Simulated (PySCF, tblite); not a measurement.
**Question.** Write Cartesian coordinates for InChI=1S/C3H8S/c1-3(2)4/h3-4H,1-2H3/p-1 as optimised with GFN2-xTB. (Charge -1.)

**Answer.** 
```xyz
11
C3H7S angstrom
C     -1.2704   -0.0982   -0.1662
C      0.1048    0.5671   -0.1541
C      1.1459   -0.3811    0.4383
S      0.5827    1.0908   -1.8219
H     -2.0100    0.5848   -0.5820
H     -1.5830   -0.3897    0.8434
H     -1.2400   -0.9873   -0.7957
H      0.0515    1.4692    0.4803
H      0.8834   -0.6789    1.4603
H      2.1223    0.1009    0.4523
H      1.2184   -1.2749   -0.1808
```

Orientation and origin are arbitrary. Atoms count from 1 in this order. 

Bonds between heavy atoms (Å): C1–C2 1.528, C2–C3 1.528, C2–S4 1.812.

Structure optimised with GFN2-xTB, isolated species.

Point group: Cs (tolerance 0.08 Å). Its GFN2-xTB frequencies are all real (lowest 199 cm⁻¹).

The numbers are calculated, not measured.

One of the runs behind this, the PBE0/pcSseg-1 NMR shielding run (11 atoms in its input), took 8 s on one thread (processor not recorded).
